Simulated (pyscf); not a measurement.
This saddle point was located with ωB97X-D3(BJ)/def2-SVP in PySCF.

```xyz
11

Si     0.4436     0.2880    -0.0906
Si    -1.6279     0.5531     0.9903
H      0.4294     2.0066    -0.3041
H      0.3100    -0.8386    -1.0449
H      1.5715     0.1754     0.8644
H     -1.5120     1.6043     2.0423
H     -2.0420    -0.7411     1.6105
H     -2.6433     0.9690    -0.0190
F      1.7109     1.0209    -1.5492
C      0.8154     2.2423    -1.4366
F     -0.2215     1.8806    -2.2262
```
Charge 0, spin multiplicity 1.

Surface: singlet, charge 0. Lowest wavenumbers (cm⁻¹): 345i, 41, 87, 112, 174.

Problem. Name the species on either side of this saddle.

Solution. H₃Si–SiH₃ + F–C:–F [singlet] ⇌ F–SiH₂–SiH₃ + :HC–F [singlet], a concerted two-bond exchange read from left to right: H–Si, C–F broken and F–Si, C–H formed. At ωB97M-D3(BJ)/def2-TZVP it lies +139.4 kJ/mol from the left side and +168.6 kJ/mol from the right (each side as separated species at their lowest minima found). This is the saddle that the search found; another between the same sides may lie lower. A restricted singlet here is unstable towards spin polarisation, as is usual where a triplet lies low; its energy is less safe.
